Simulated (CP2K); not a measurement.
# BNH3 (SMILES B[NH]) at PM3, part 2 of 2

CP2K 2026.2.

### 3 The quartet, same level

mol.inp

```
&FORCE_EVAL
  METHOD Quickstep
  &DFT
    MULTIPLICITY 4
    UKS T
    &QS
      METHOD PM3
      EPS_DEFAULT 1.0E-10
      &SE
        &COULOMB
          CUTOFF [angstrom] 50
          RC_RANGE [angstrom] 0
        &END COULOMB
        &EXCHANGE
          CUTOFF [angstrom] 50
          RC_RANGE [angstrom] 0
        &END EXCHANGE
      &END SE
    &END QS
    &POISSON
      PERIODIC NONE
      POISSON_SOLVER ANALYTIC
    &END POISSON
    &SCF
      SCF_GUESS ATOMIC
      EPS_SCF 1.0E-06
      MAX_SCF 150
      &DIAGONALIZATION
        ALGORITHM STANDARD
      &END DIAGONALIZATION
      &MIXING
        METHOD DIRECT_P_MIXING
        ALPHA 0.4
      &END MIXING
    &END SCF
    &PRINT
      &MOMENTS
        PERIODIC F
        REFERENCE COM
        MAX_MOMENT 1
      &END MOMENTS
      &MO ON
        ENERGIES T
        OCCUPATION_NUMBERS T
        NDIGITS 6
        &EACH
          QS_SCF 0
        &END EACH
        ADD_LAST NUMERIC
      &END MO
      &HIRSHFELD OFF
      &END HIRSHFELD
    &END PRINT
  &END DFT
  &SUBSYS
    &CELL
      ABC 14.2 14.4 13.9
      PERIODIC NONE
    &END CELL
    &COORD
      B     -0.310800    -0.370100    -0.091600
      N      0.531200     0.655200    -0.019800
      H     -0.414800    -1.107400     0.862500
      H     -0.964100    -0.573100    -1.081900
      H      1.208400     1.321700     0.289300
    &END COORD
    &TOPOLOGY
      &CENTER_COORDINATES
      &END CENTER_COORDINATES
    &END TOPOLOGY
  &END SUBSYS
&END FORCE_EVAL

&GLOBAL
  PROJECT mol
  RUN_TYPE ENERGY
  PRINT_LEVEL MEDIUM
&END GLOBAL
```

Started as:

```console
$ OMP_NUM_THREADS=1 cp2k.psmp -i mol.inp -o mol.out
```

Log:

```text
CP2K| version string:                                       CP2K version 2026.2
 CP2K| Input file name                                                   mol.inp

 GLOBAL| Basis set file name                                           BASIS_SET
 GLOBAL| Potential file name                                           POTENTIAL
 GLOBAL| Coordinate file name                                      __STD_INPUT__
 GLOBAL| Method name                                                        CP2K
 GLOBAL| Project name                                                        mol
 GLOBAL| Run type                                                         ENERGY
 GLOBAL| FFT library                                                       FFTW3
 GLOBAL| Diagonalization library                                       ScaLAPACK
 GLOBAL| Global print level                                               MEDIUM
 GLOBAL| Total number of message passing processes                             1
 GLOBAL| Number of threads for this process                                    1
 GLOBAL| CPU model name                     Intel(R) Xeon(R) Processor @ 2.70GHz

 CELL| Volume [angstrom^3]:                                          2842.272000
 CELL| Vector a [angstrom]:      14.200     0.000     0.000   |a| =    14.200000
 CELL| Vector b [angstrom]:       0.000    14.400     0.000   |b| =    14.400000
 CELL| Vector c [angstrom]:       0.000     0.000    13.900   |c| =    13.900000
 CELL| Angle (b,c), alpha [degree]:                                    90.000000
 CELL| Angle (a,c), beta  [degree]:                                    90.000000
 CELL| Angle (a,b), gamma [degree]:                                    90.000000
 CELL| Numerically orthorhombic:                                             YES
 CELL| Periodicity                                                          NONE

 GENERATE|  Preliminary Number of Bonds generated:                             0
 GENERATE|  Achieved consistency in connectivity generation.

                                   2008 - 2015

 SEMIEMPIRICAL|                             Coulomb Integral cutoff/taper values
 SEMIEMPIRICAL| Cutoff [a.u.]                                             94.486
 SEMIEMPIRICAL| Taper  [a.u.]                                             94.486
 SEMIEMPIRICAL| Range  [a.u.]                                              0.000

 SEMIEMPIRICAL|                            Exchange Integral cutoff/taper values
 SEMIEMPIRICAL| Cutoff [a.u.]                                             94.486
 SEMIEMPIRICAL| Taper  [a.u.]                                             94.486
 SEMIEMPIRICAL| Range  [a.u.]                                              0.000

 ATOMIC KIND INFORMATION

  1. Atomic kind: B                                     Number of atoms:       1

     Orbital Basis Set                                              Boron_STO-6G

       Number of orbital shell sets:                                           2
       Number of orbital shells:                                               2
       Number of primitive Cartesian functions:                               12
       Number of Cartesian basis functions:                                    4
       Number of spherical basis functions:                                    4
       Norm type:                                                              2

     AE Potential information for                                          Boron
       Gaussian exponent of the core charge distribution:               2.974420
       Electronic configuration (s p d ...):                       2   1   0   0

  2. Atomic kind: N                                     Number of atoms:       1

     Orbital Basis Set                                           Nitrogen_STO-6G

       Number of orbital shell sets:                                           2
       Number of orbital shells:                                               2
       Number of primitive Cartesian functions:                               12
       Number of Cartesian basis functions:                                    4
       Number of spherical basis functions:                                    4
       Norm type:                                                              2

     AE Potential information for                                       Nitrogen
       Gaussian exponent of the core charge distribution:               3.555556
       Electronic configuration (s p d ...):                       2   3   0   0

  3. Atomic kind: H                                     Number of atoms:       3

     Orbital Basis Set                                           Hydrogen_STO-6G

       Number of orbital shell sets:                                           1
       Number of orbital shells:                                               1
       Number of primitive Cartesian functions:                                6
       Number of Cartesian basis functions:                                    1
       Number of spherical basis functions:                                    1
       Norm type:                                                              2

     AE Potential information for                                       Hydrogen
       Gaussian exponent of the core charge distribution:              12.500000
       Electronic configuration (s p d ...):                       1   0   0   0

 MOLECULE KIND INFORMATION

 All atoms are their own molecule, skipping detailed information

 TOTAL NUMBERS AND MAXIMUM NUMBERS

  Total number of            - Atomic kinds:                                   3
                             - Atoms:                                          5
                             - Shell sets:                                     7
                             - Shells:                                         7
                             - Primitive Cartesian functions:                 42
                             - Cartesian basis functions:                     11
                             - Spherical basis functions:                     11

  Maximum angular momentum of the orbital basis functions:                     1

 MODULE QUICKSTEP: ATOMIC COORDINATES IN ANGSTROM

   Atom Kind Element         X             Y             Z       Z(eff)     Mass
      1    1 B     5      6.667050      6.722750      6.968100   3.0000  10.8110
      2    2 N     7      7.509050      7.748050      7.039900   5.0000  14.0067
      3    3 H     1      6.563050      5.985450      7.922200   1.0000   1.0079
      4    3 H     1      6.013750      6.519750      5.977800   1.0000   1.0079
      5    3 H     1      8.186250      8.414550      7.349000   1.0000   1.0079

 SCF PARAMETERS         Density guess:                                    ATOMIC
                        --------------------------------------------------------
                        max_scf:                                             150
                        max_scf_history:                                       0
                        max_diis:                                              4
                        --------------------------------------------------------
                        eps_scf:                                        1.00E-06
                        eps_scf_history:                                0.00E+00
                        eps_diis:                                       1.00E-01
                        eps_eigval:                                     1.00E-05
                        --------------------------------------------------------
                        level_shift [a.u.]:                             0.000000
                        --------------------------------------------------------
                        Mixing method:                           DIRECT_P_MIXING
                        --------------------------------------------------------
                        No outer SCF

 PW_GRID| Information for grid number                                          1
 PW_GRID| Cutoff [a.u.]                                                      1.0
 PW_GRID| spherical cutoff:                                                   NO
 PW_GRID|   Bounds   1             -7       7                Points:          15
 PW_GRID|   Bounds   2             -7       7                Points:          15
 PW_GRID|   Bounds   3             -6       5                Points:          12
 PW_GRID| Volume element (a.u.^3)   7.104         Volume (a.u.^3)     19180.6024
 PW_GRID| Grid span                                                    FULLSPACE

 POISSON| Solver                                                        ANALYTIC
 POISSON| Periodicity                                                       NONE

 Extrapolation method: initial_guess

 Spin 1

 Number of electrons:                                                          7
 Number of occupied orbitals:                                                  7
 Number of molecular orbitals:                                                 7

 Spin 2

 Number of electrons:                                                          4
 Number of occupied orbitals:                                                  4
 Number of molecular orbitals:                                                 4

 Number of orbital functions:                                                 11
 Number of independent orbital functions:                                     11

 SCF WAVEFUNCTION OPTIMIZATION

  Step     Update method      Time    Convergence         Total energy    Change
  ------------------------------------------------------------------------------
     1 P_Mix/Diag. 0.40E+00    0.0     0.38567358        -7.0968119994 -7.10E+00
     2 P_Mix/Diag. 0.40E+00    0.0     0.23399486        -7.8736949733 -7.77E-01
     3 P_Mix/Diag. 0.40E+00    0.0     0.17118344        -8.4729553398 -5.99E-01
     4 P_Mix/Diag. 0.40E+00    0.0     0.12553165        -8.8844533698 -4.11E-01
     5 P_Mix/Diag. 0.40E+00    0.0     0.09304389        -9.1520750952 -2.68E-01
     6 DIIS/Diag.  0.65E-02    0.0     0.14857141        -9.3212800868 -1.69E-01
     7 P_Mix/Diag. 0.40E+00    0.0     0.00506828        -9.5965313556 -2.75E-01
     8 DIIS/Diag.  0.59E-03    0.0     0.00425484        -9.5965822762 -5.09E-05
     9 DIIS/Diag.  0.13E-02    0.0     0.00186835        -9.5967149583 -1.33E-04
    10 DIIS/Diag.  0.17E-02    0.0     0.00125480        -9.5966738859  4.11E-05
    11 DIIS/Diag.  0.14E-02    0.0     0.00028772        -9.5966974466 -2.36E-05
    12 DIIS/Diag.  0.15E-02    0.0     0.00691249        -9.5966930406  4.41E-06
    13 DIIS/Diag.  0.17E-03    0.0     0.00065085        -9.5967680982 -7.51E-05
    14 DIIS/Diag.  0.11E-03    0.0     0.00127525        -9.5967696946 -1.60E-06
    15 DIIS/Diag.  0.40E-04    0.0     0.00033227        -9.5967713031 -1.61E-06
    16 DIIS/Diag.  0.20E-04    0.0     0.00009849        -9.5967714225 -1.19E-07
    17 DIIS/Diag.  0.84E-05    0.0     0.00003669        -9.5967714316 -9.10E-09
    18 DIIS/Diag.  0.34E-05    0.0     0.00001466        -9.5967714333 -1.71E-09
    19 DIIS/Diag.  0.98E-06    0.0     0.00000415        -9.5967714336 -3.82E-10
    20 DIIS/Diag.  0.91E-06    0.0     0.00000189        -9.5967714337 -2.95E-11
    21 DIIS/Diag.  0.88E-06    0.0     0.00000103        -9.5967714337 -1.28E-11
    22 DIIS/Diag.  0.87E-06    0.0     0.00000061        -9.5967714337 -6.46E-12

  *** SCF run converged in    22 steps ***

  Core-core repulsion energy [eV]:                            315.59561756927036
  Core Hamiltonian energy [eV]:                              -382.03139706049615
  Two-electron integral energy [eV]:                         -389.41130354947092
  Electronic energy [eV]:                                    -576.73704883523158

  Total energy [eV]:                                         -261.14143126596122

  Atomic reference energy [eV]:                               266.50629251008883
  Heat of formation [kcal/mol]:                               123.71664913375228

 MO| ALPHA EIGENVALUES AND OCCUPATION NUMBERS
 MO|
 MO|  Index      Eigenvalue [a.u.]        Eigenvalue [eV]             Occupation
 MO|      1              -0.941300             -25.614085               1.000000
 MO|      2              -0.639822             -17.410444               1.000000
 MO|      3              -0.548974             -14.938353               1.000000
 MO|      4              -0.518804             -14.117373               1.000000
 MO|      5              -0.471307             -12.824928               1.000000
 MO|      6              -0.392147             -10.670858               1.000000
 MO|      7              -0.228856              -6.227491               1.000000
 MO| Sum:                                                               7.000000
 MO| E(Fermi):           -0.228856 a.u.         -6.227491 eV

 MO| BETA EIGENVALUES AND OCCUPATION NUMBERS
 MO|
 MO|  Index      Eigenvalue [a.u.]        Eigenvalue [eV]             Occupation
 MO|      1              -0.869912             -23.671507               1.000000
 MO|      2              -0.602966             -16.407537               1.000000
 MO|      3              -0.529020             -14.395369               1.000000
 MO|      4              -0.451908             -12.297045               1.000000
 MO| Sum:                                                               4.000000
 MO| E(Fermi):           -0.451908 a.u.        -12.297045 eV

 POPULATION ANALYSIS

 # Atom  Element  Kind  Atomic population (alpha,beta)   Net charge  Spin moment
      1     B        1           1.500098     1.322364     0.177539     0.177734
      2     N        2           3.448797     1.316871     0.234333     2.131926
      3     H        3           0.623561     0.484309    -0.107871     0.139252
      4     H        3           0.613977     0.487422    -0.101400     0.126555
      5     H        3           0.813567     0.389034    -0.202601     0.424533
 # Total charge and spin         7.000000     4.000000     0.000000

 SE_DIPOLE| Dipole type                                             non-periodic
 SE_DIPOLE| Moment [a.u.]           0.12519074       0.07245388       0.13361233
 SE_DIPOLE| Moment [Debye]          0.31820309       0.18415937       0.33960864
 SE_DIPOLE| Derivative [a.u.]       0.00000000       0.00000000       0.00000000

 ENERGY| Total FORCE_EVAL ( QS ) energy [hartree]             -9.596771433696929

 MEMORY| Estimated peak process memory [MiB]                                 186

 -------------------------------------------------------------------------------
 ----                             MULTIGRID INFO                            ----
 -------------------------------------------------------------------------------
 total grid count     :           930              cutoff [a.u.]            1.00

 -------------------------------------------------------------------------------
 -                                                                             -
 -                                T I M I N G                                  -
 -                                                                             -
 -------------------------------------------------------------------------------
 SUBROUTINE                       CALLS  ASD         SELF TIME        TOTAL TIME
                                MAXIMUM       AVERAGE  MAXIMUM  AVERAGE  MAXIMUM
 CP2K                                 1  1.0    0.005    0.005    0.064    0.064
 qs_energies                          1  2.0    0.000    0.000    0.052    0.052
 scf_env_do_scf                       1  3.0    0.000    0.000    0.050    0.050
 scf_env_do_scf_inner_loop           22  4.0    0.001    0.001    0.050    0.050
 qs_scf_new_mos                      22  5.0    0.000    0.000    0.037    0.037
 calculate_dm_sparse                 44  6.0    0.000    0.000    0.020    0.020
 cp_dbcsr_plus_fm_fm_t               44  7.0    0.000    0.000    0.020    0.020
 dbcsr_multiply_generic              44  8.0    0.001    0.001    0.016    0.016
 qs_ks_update_qs_env                 22  5.0    0.000    0.000    0.010    0.010
 rebuild_ks_matrix                   22  6.0    0.000    0.000    0.009    0.009
 build_se_fock_matrix                22  7.0    0.000    0.000    0.009    0.009
 build_fock_matrix_coulomb           22  8.0    0.001    0.001    0.008    0.008
 make_m2s                            88  9.0    0.001    0.001    0.008    0.008
 copy_dbcsr_to_fm                    44  6.0    0.000    0.000    0.007    0.007
 dbcsr_complete_redistribute         88  8.0    0.002    0.002    0.006    0.006
 -------------------------------------------------------------------------------

 -------------------------------------------------------------------------------
```

It took 1.3 s on 1 thread of Intel Xeon at 2.70GHz, shared host; peak memory 0.19 GiB.

### 4 Results

The summary covers parts 1 to 2.

Level: PM3.

| quantity | value |
| --- | --- |
| doublet: total energy | -9.73401 Eh |
| doublet: dipole moment | 1.72 D |
| doublet: HOMO energy (highest over α and β) | -9.63 eV |
| doublet: heat of formation | 37.6 kcal/mol |
| quartet: total energy | -9.59677 Eh |
| quartet: dipole moment | 0.50 D |
| quartet: HOMO energy (highest over α and β) | -6.23 eV |
| quartet: heat of formation | 123.7 kcal/mol |
| vertical energy of the quartet above the doublet | 3.734 eV |

**Reading.** At this shape the quartet lies 3.73 eV (86 kcal/mol) above the doublet.
